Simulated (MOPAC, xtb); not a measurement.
Pair of molecules: CH4O (SMILES CO) (first 6 atoms) with CH4O (SMILES CO); geometry from B3LYP-D3(BJ)/def2-TZVP.
(charge 0, multiplicity 1):
```xyz
12

C      0.305    -0.593    -0.152
O     -0.633     0.239     0.535
H      0.065    -1.653    -0.036
H      1.276    -0.406     0.301
H      0.355    -0.342    -1.215
H     -1.512     0.089     0.173
C      0.492     0.493     3.920
O     -0.199    -0.536     3.238
H      1.401     0.806     3.393
H      0.783     0.102     4.896
H     -0.135     1.379     4.080
H     -0.449    -0.207     2.359
```

Interaction energies are E(AB) − E(A) − E(B) at the monomers' geometry in the complex; basis-set methods are counterpoise corrected.

The state that PM6 reach isn't checked.

Programs: MOPAC for PM6 (differences of heats of formation); xtb for the GFN methods. Values without a source in brackets are computed.

**Question.** One of these levels gives -22.9 kJ/mol for the interaction energy. Which one is it?
A) PM6
B) GFN1-xTB
C) GFN-FF

**Answer.** C, GFN-FF. The others give -15.1 (PM6), -19.4 (GFN1-xTB)
